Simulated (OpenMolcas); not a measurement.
# SiHF (SMILES F[SiH]), step by step

Wanted: a single-point energy (HF/ANO-RCC-MB), then a single-point energy (CASSCF(2,2)/ANO-RCC-VDZP), then an energy scan (CASPT2(2,2)/ANO-RCC-VDZP), then an energy scan (SC-NEVPT2(2,2)/ANO-RCC-VDZP), then an energy scan (MC-PDFT[tPBE](2,2)/ANO-RCC-VDZP) of SiHF. 

The calculation is run with OpenMolcas 26.06.

### Step 1. The structure to begin with

SiHF: 3 atoms, total charge 0, spin state singlet. SMILES: `F[SiH]`. The shape is that of a PBE0-D4/def2-TZVP optimisation.

Bond lengths: F1–Si2 1.612 Å, Si2–H3 1.541 Å. Angles: F1–Si2–H3 96.3°.

### Step 2. A single-point energy at HF/ANO-RCC-MB (DKH2) (run 1)

File mol.xyz:

```xyz
3

F     -1.090200     0.024400    -0.602300
Si     0.186800     0.629400     0.173800
H      0.892400    -0.718600     0.415300
```

File step1.input:

```
&GATEWAY
 Coord
 mol.xyz
 Basis
 ANO-RCC-MB
 Group
 NoSym

&SEWARD

&SCF
 PrOrbitals
 0

&LOCALISATION
 Occupied
 Freeze
 Pipek-Mezey

&LOCALISATION
 FileOrb
 $Project.LocOrb
 Virtual
 Pipek-Mezey
```

Run with:

```bash
$ export MOLCAS_MEM=1860
$ pymolcas step1.input > step1.log
```

The log of the run, cut to the lines that bear on the results:

```text
--- Start Module: gateway ---
[...]
--- Stop Module: gateway /rc=_RC_ALL_IS_WELL_ ---
[...]
      Basis functions           15
[...]
       Convergence after   9 Iterations
[...]
::    Total SCF energy                               -389.5575824560
[...]
      Total spin, S                                     0.0000000000
[...]
      Total electronic charge=   24.000000
      Total            charge=   -0.000000
[...]
      Dipole Moment (debye):
      Origin of the operator (angstrom)=   -0.3040    0.3615   -0.1284
                   X=  1.1808E+00               Y=  2.7411E-01               Z=  6.8589E-01           Total=  1.3928E+00
      Quadrupole Moment (debye*angstrom):
[...]
--- Start Module: localisation ---
[...]
--- Stop Module: localisation /rc=_RC_ALL_IS_WELL_ ---
--- Start Module: localisation ---
[...]
--- Stop Module: localisation /rc=_RC_ALL_IS_WELL_ ---
[...]
```

Run time: 1.9 s. Hardware: 1 thread of Arm Neoverse V2, shared host; peak memory 0.37 GiB.

### Step 3. The energy at CASSCF(2,2)/ANO-RCC-VDZP (DKH2) (run 2)

mol.xyz is that of step 2.

File step2.inp:

```
&GATEWAY
Coord=mol.xyz
Basis=ANO-RCC-MB
Group=NoSym
&SEWARD
&RASSCF
FileOrb=$CurrDir/step1.LocOrb
Alter=2
1 11 12
1 13 15
Spin=1
Nactel=2 0 0
Inactive=11
Ras2=2
OrbListing=Nothing
>>> COPY $Project.RunFile RUNFIL1
>>> COPY $Project.RasOrb INPORB
&GATEWAY
Coord=mol.xyz
Basis=ANO-RCC-VDZP
Group=NoSym
&SEWARD
>>> COPY $Project.RunFile RUNFIL2
&EXPBAS
&RASSCF
FileOrb=$Project.ExpOrb
Spin=1
Nactel=2 0 0
Inactive=11
Ras2=2
OrbListing=Nothing
OrbAppear=Compact
```

Run with:

```bash
$ export MOLCAS_MEM=1860
$ pymolcas step2.inp > step2.log
```

The log of the run, cut to the lines that bear on the results:

```text
--- Start Module: gateway ---
[...]
      Basis functions           15
[...]
      Number of active orbitals                  2
[...]
      Spin quantum number                      0.0
[...]
      Active orbitals                            2
[...]
      Number of CSFs                             3
[...]
      Number of root(s) required                 1
[...]
      Convergence after 11 iterations
[...]
      printout of CI-coefficients larger than  0.05 for root  1
      energy=    -389.573013
      conf/sym  11     Coeff  Weight
             1  20   0.99230 0.98465
             3  02  -0.12389 0.01535
      Natural orbitals and occupation numbers for root  1
      sym 1:   1.969304   0.030696
      ************************************************************************************************************************
      *                                                    Final results                                                     *
[...]
::    RASSCF root number  1 Total energy:   -389.57301303
[...]
      Basis functions           37
[...]
      Convergence after 18 iterations
[...]
::    RASSCF root number  1 Total energy:   -389.70024063
[...]
      Total electronic charge=   24.000000
      Total            charge=   -0.000000
[...]
```

Run time: 4.5 s. Hardware: 1 thread of Arm Neoverse V2, shared host; peak memory 0.41 GiB.

### Step 4. An energy scan at CASPT2(2,2)/ANO-RCC-VDZP (DKH2, ipea shift 0.25 Eh, pt2 variant SS) (run 3)

File step3.input:

```
>>> EXPORT MOLCAS_PRINT=2
>>> COPY $CurrDir/step2.RasOrb $Project.RasOrb
>>> ForEach K in (1, 2, 3, 4, 5, 6, 7, 8, 9)
&GATEWAY
Coord=$CurrDir/point$K.xyz
Basis=ANO-RCC-VDZP
Group=NoSym
&SEWARD
&RASSCF
FileOrb=$Project.RasOrb
Spin=1
Nactel=2 0 0
Inactive=11
Ras2=2
OrbListing=Nothing
OrbAppear=Compact
&CASPT2
Imaginary=0.2
Frozen=6
>>> EndDo
```

Run with:

```bash
$ export MOLCAS_MEM=1860
$ pymolcas step3.input > step3.log
```

The log of the run:

```text
--- Start Module: gateway ---

                                              &GATEWAY

                       available to each process: 1.9 GB of memory, 1 thread

++    Symmetry information:
      ---------------------

                    Character Table for C1

                             E
                    a        1  x, y, xy, Rz, z, xz, Ry, yz, Rx, I
--

++    Basis set information:
      ----------------------

      Basis set label: F.ANO-RCC...3S2P1D.

      Electronic valence basis set:
      ------------------
      Associated Effective Charge   9.000000 au
      Associated Actual Charge      9.000000 au
      Nuclear Model: Point charge

      Shell  nPrim  nBasis  Cartesian Spherical Contaminant
         s      14       3        X
         p       9       2        X
         d       4       1                 X

      Basis set label: SI.ANO-RCC...4S3P1D.

      Electronic valence basis set:
      ------------------
      Associated Effective Charge  14.000000 au
      Associated Actual Charge     14.000000 au
      Nuclear Model: Point charge

      Shell  nPrim  nBasis  Cartesian Spherical Contaminant
         s      17       4        X
         p      12       3        X
         d       5       1                 X

      Basis set label: H.ANO-RCC...2S1P.

      Electronic valence basis set:
      ------------------
      Associated Effective Charge   1.000000 au
      Associated Actual Charge      1.000000 au
      Nuclear Model: Point charge

      Shell  nPrim  nBasis  Cartesian Spherical Contaminant
         s       8       2        X
         p       4       1        X
--

++    Molecular structure info:
      -------------------------

                    ************************************************
                    **** Cartesian Coordinates / bohr, angstrom ****
                    ************************************************

     Center  Label                x              y              z                     x              y              z
        1      F1              -1.926411      -0.209446      -1.092398             -1.019413      -0.110834      -0.578072
        2      SI2              0.486769       0.933838       0.374219              0.257587       0.494166       0.198028
        3      H3               1.686392      -1.357957       0.784803              0.892400      -0.718600       0.415300

                    ***************************************
                    *    InterNuclear Distances / bohr    *
                    ***************************************

               1 F1            2 SI2           3 H3
    1 F1       0.000000
    2 SI2      3.046556        0.000000
    3 H3       4.230285        2.619160        0.000000

                    *******************************************
                    *    InterNuclear Distances / angstrom    *
                    *******************************************

               1 F1            2 SI2           3 H3
    1 F1       0.000000
    2 SI2      1.612168        0.000000
    3 H3       2.238570        1.386000        0.000000
--

            Nuclear Potential Energy             48.83092075 au

--- Stop Module: gateway /rc=_RC_ALL_IS_WELL_ ---

--- Start Module: seward ---

                                              &SEWARD

                       available to each process: 1.9 GB of memory, 1 thread

               SEWARD will generate:
                  Multipole Moment integrals up to order  2
                  Kinetic Energy integrals
                  Nuclear Attraction integrals (point charge)
                  One-Electron Hamiltonian integrals
                  Velocity integrals
                  Relativistic Douglas-Kroll-Hess integrals:
                    - Parametrization         : EXP
                    - DKH order of Hamiltonian: 2
                    - DKH order of Properties : 0
                         - multipole moment operators
                         - electric potential operators
                         - contact operators
                  Orbital angular momentum around ( -0.4435   0.4330  -0.1978 )
                  Velocity quadrupole around ( -0.4435   0.4330  -0.1978 )
                  Atomic mean-field integrals
                  Two-Electron Repulsion integrals

                   Integrals are discarded if absolute value <: 1.00E-14
                   Integral cutoff threshold is set to       <: 1.00E-16

            Nuclear Potential Energy             48.83092075 au

      Basis set specifications :
      Symmetry species         a
      Basis functions           37

--- Stop Module: seward /rc=_RC_ALL_IS_WELL_ ---
--- Module seward spent 1 second ---

--- Start Module: rasscf ---

                                              &RASSCF

                       available to each process: 1.9 GB of memory, 1 thread

      Header of the ONEINT file:
      --------------------------

      OrdInt status: non-squared

      Cartesian coordinates in angstrom:
      -----------------------------------------------------
      No.  Label        X            Y            Z
      -----------------------------------------------------
       1   F1        -1.01941300  -0.11083400  -0.57807200
       2   SI2        0.25758700   0.49416600   0.19802800
       3   H3         0.89240000  -0.71860000   0.41530000
      -----------------------------------------------------
      Nuclear repulsion energy =   48.83092075

++    Wave function specifications:
      -----------------------------

[... 74 lines left out ...]
      Convergence after 11 iterations
[... 12 lines left out ...]
      conf/sym  11     Coeff  Weight
[... 14 lines left out ...]
      RASSCF energy for state  1                   -389.69112248
[... 42 lines left out ...]
      Dipole Moment (debye):
[... 104 lines left out ...]
      Imaginary shift                            0.20
[... 51 lines left out ...]
      Total energy:            -389.9577580806
[... 250 lines left out ...]
                                         RASSCF iterations: Energy and convergence statistics
[... 21 lines left out ...]
      energy=    -389.700243
[... 11 lines left out ...]
++    Final optimization conditions:
[... 17 lines left out ...]
      Von Neumann Entropy (Root   1) =  0.08474
[... 91 lines left out ...]
 ###    WARNING: User changed nr of frozen orbitals.                         ###
[... 89 lines left out ...]
      Reference energy:        -389.7002433212
[... 185 lines left out ...]
      Nuclear repulsion energy =   47.66160993
[... 89 lines left out ...]
      printout of CI-coefficients larger than  0.05 for root  1
[... 9 lines left out ...]
      *                                                    Final results                                                     *
[... 19 lines left out ...]
::    RASSCF root number  1 Total energy:   -389.69604093
[... 81 lines left out ...]
      Spin density orbitals for root   1 are written to the SPDORB.1 file
[... 97 lines left out ...]
  FINAL CASPT2 RESULT:
[... 30 lines left out ...]
::    CASPT2 Root  1     Total energy:   -389.96157131
[... 243 lines left out ...]
      Note: transformation to natural orbitals
[... 8 lines left out ...]
      Natural orbitals and occupation numbers for root  1
[... 20 lines left out ...]
      Final state energy(ies):
[... 83 lines left out ...]
      Natural orbitals for root   1 are written to the RASORB.1 file
[... 71 lines left out ...]
 Compute H0 matrices for state    1
[... 34 lines left out ...]
      Reference weight:           0.92189
[... 258 lines left out ...]
      Convergence after 15 iterations
[... 12 lines left out ...]
      conf/sym  11     Coeff  Weight
[... 14 lines left out ...]
      RASSCF energy for state  1                   -389.65254279
[... 42 lines left out ...]
      Dipole Moment (debye):
[... 104 lines left out ...]
      Imaginary shift                            0.20
[... 49 lines left out ...]
      Total energy:            -389.9170910625
[... 250 lines left out ...]
                                         RASSCF iterations: Energy and convergence statistics
[... 21 lines left out ...]
      energy=    -389.624751
[... 11 lines left out ...]
++    Final optimization conditions:
[... 17 lines left out ...]
      Von Neumann Entropy (Root   1) =  0.49225
[... 91 lines left out ...]
 ###    WARNING: User changed nr of frozen orbitals.                         ###
[... 86 lines left out ...]
      Reference energy:        -389.6247514328
[... 185 lines left out ...]
      Nuclear repulsion energy =   45.07443778
[... 89 lines left out ...]
      printout of CI-coefficients larger than  0.05 for root  1
[... 9 lines left out ...]
      *                                                    Final results                                                     *
[... 19 lines left out ...]
::    RASSCF root number  1 Total energy:   -389.60401902
[... 81 lines left out ...]
      Spin density orbitals for root   1 are written to the SPDORB.1 file
[... 95 lines left out ...]
  FINAL CASPT2 RESULT:
[... 30 lines left out ...]
::    CASPT2 Root  1     Total energy:   -389.86688500
[... 243 lines left out ...]
      Note: transformation to natural orbitals
[... 8 lines left out ...]
      Natural orbitals and occupation numbers for root  1
[... 20 lines left out ...]
      Final state energy(ies):
[... 83 lines left out ...]
      Natural orbitals for root   1 are written to the RASORB.1 file
[... 71 lines left out ...]
 Compute H0 matrices for state    1
[... 32 lines left out ...]
      Reference weight:           0.92078
[... 258 lines left out ...]
      Convergence after 14 iterations
[... 12 lines left out ...]
      conf/sym  11     Coeff  Weight
[... 14 lines left out ...]
      RASSCF energy for state  1                   -389.58964276
[... 42 lines left out ...]
      Dipole Moment (debye):
[... 11 lines left out ...]
      LoProp population analysis for root number:  1
      -----------------------------------------------

++    LoProp analysis:
      ----------------

++    Static properties:
      ------------------

      LoProp Charges per center

                   F1       SI2      H3
      Nuclear      9.0000  14.0000   1.0000
      Electronic  -9.5270 -13.4705  -1.0025

      Total       -0.5270   0.5295  -0.0025
--

      Natural Bond Order analysis for root number:  1

++    Natural Bond Order analysis
      ---------------------------
      Based on LoProp computed density
      -------------------------------------------------------------------------------------
      Atom A       Atom B       Bond Order
      -------------------------------------------------------------------------------------
      NBO located      1.000 non-bonded electrons on atom F1
      NBO located      1.000 non-bonded electrons on atom F1
      NBO located      0.995 non-bonded electrons on atom SI2
      NBO located      1.000 non-bonded electrons on atom SI2
      NBO located      0.998 non-bonded electrons on atom SI2
      NBO located      0.999 non-bonded electrons on atom SI2
      NBO located      0.999 non-bonded electrons on atom SI2
      The remaining    5.122 electrons are to be considered as diffuse
--

--

      Average orbitals are written to the RASORB file
      Natural orbitals for root   1 are written to the RASORB.1 file
      Spin density orbitals for root   1 are written to the SPDORB.1 file

--- Stop Module: rasscf /rc=_RC_ALL_IS_WELL_ ---

--- Start Module: caspt2 ---

                                              &CASPT2

                       available to each process: 1.9 GB of memory, 1 thread

 ###############################################################################
 ###    WARNING: User changed nr of frozen orbitals.                         ###
 ###############################################################################

++    Wave function specifications:
      -----------------------------

      Number of closed shell electrons          10
      Number of electrons in active shells       2
      Max number of holes in RAS1 space          0
      Max number of electrons in RAS3 space      0
      Number of inactive orbitals                5
      Number of active orbitals                  2
      Number of secondary orbitals              24
      Spin quantum number                      0.0
      State symmetry                             1
      Number of CSFs                             3
      Number of CASSCF root(s) available         1
      CASPT2 state passed to geometry opt.       1
      A file JOBMIX will be created
      This is a CASSCF or RASSCF reference function
--

++    Orbital specifications:
      -----------------------

      Symmetry species                           1
                                                 a
      Frozen orbitals                            6
      Inactive orbitals                          5
      Active orbitals                            2
      Secondary orbitals                        24
      Deleted orbitals                           0
      Number of basis functions                 37
--

++    CASPT2 specifications:
      ----------------------

      Type of calculation                        SS-CASPT2
      Fock operator                              state-specific
      IPEA shift                                 0.25
      Real shift                                 0.00
      Imaginary shift                            0.20
      The input orbitals will be transformed to quasi-canonical
--

--------------------------------------------------------------------------------
 Estimated memory requirements:
  POLY3 :                   250070
  RHS:                      257925
  SIGMA :                   262000
  PRPCTL:                        0
 Available workspace:    232490626

++ CASPT2 computation for group   1

********************************************************************************
 Multi-State initialization phase begins for group   1
--------------------------------------------------------------------------------
********************************************************************************
 Compute H0 matrices for state    1
--------------------------------------------------------------------------------
--------------------------------------------------------------------------------
 H0 matrices have been computed.

********************************************************************************
  CASPT2 EQUATION SOLUTION
--------------------------------------------------------------------------------

  Total nr of CASPT2 parameters:
   Before reduction:       16643
   After  reduction:       15073

 Variance of |WF0>:       1.0993819050

 The contributions to the second order correlation energy in atomic units.
-----------------------------------------------------------------------------------------------------------------------------
  IT.      VJTU        VJTI        ATVX        AIVX        VJAI        BVAT        BJAT        BJAI        TOTAL       RNORM
-----------------------------------------------------------------------------------------------------------------------------
   1     0.000000   -0.000035    0.000000   -0.006403   -0.008026   -0.000061   -0.016245   -0.228601   -0.259371    0.000500
   2     0.000000   -0.000035    0.000000   -0.006436   -0.008027   -0.000061   -0.016248   -0.228602   -0.259409    0.000033
   3     0.000000   -0.000035    0.000000   -0.006436   -0.008027   -0.000061   -0.016248   -0.228602   -0.259409    0.000006
-----------------------------------------------------------------------------------------------------------------------------

  FINAL CASPT2 RESULT:

      Reference energy:        -389.5896427568
      E2 (Non-variational):      -0.2594092078
      Shift correction:          -0.0016140903
      E2 (Variational):          -0.2610232981
      Total energy:            -389.8506660549
      Residual norm:              0.0000006559
      Reference weight:           0.92119

      Contributions to the CASPT2 correlation energy
      Active & Virtual Only:         -0.0000606657
      One Inactive Excited:          -0.0226840280
      Two Inactive Excited:          -0.2366645141

++ Denominators, etc.
--------------------------------------------------------------------------------------------------------------
 Report on small energy denominators, large coefficients, and large energy contributions.
CASE  SYMM ACTIVE-MIX  NON-ACTIVE INDICES          DENOMINATOR     RHS VALUE       COEFFICIENT     CONTRIBUTION
ATVX     1  Mu1.0001  Se1.014                       0.21163407      0.00000000     -0.00000000     -0.00000000
AIVX     1  Mu1.0003  In1.011 Se1.019               1.03541305      0.05871786     -0.05446014     -0.00319778
AIVX     1  Mu1.0003  In1.011 Se1.022               1.07472271     -0.03127300      0.02806451     -0.00087766
[... 14 lines of this table left out ...]
BJAIM    1  Se1.033 In1.009 Se1.033 In1.010         7.00278570      0.23974337     -0.03421110     -0.00820188
--

   (Skipping property calculation,
    use PROP keyword to activate)
--

  Total CASPT2 energies:
::    CASPT2 Root  1     Total energy:   -389.85066605

  A NEW JOBIPH FILE NAMED 'JOBMIX' IS PREPARED.
********************************************************************************
--- Stop Module: caspt2 /rc=_RC_ALL_IS_WELL_ ---

>>> END FOREACH

.##################.
.# Happy landing! #.
.##################.

    Timing: Wall=22.34 User=17.04 System=4.06
```

Run time: 23 s. Hardware: 1 thread of Arm Neoverse V2, shared host; peak memory 0.41 GiB.

The scan, from its lowest point:

```csv
H3–Si2 (Å),energy (kJ/mol)
1.386,22.2
1.541,0.0
1.695,12.2
1.926,57.7
2.234,129.0
2.619,203.8
3.081,260.8
3.697,292.8
4.622,303.4
```

(Continued in part 2 of 3.)
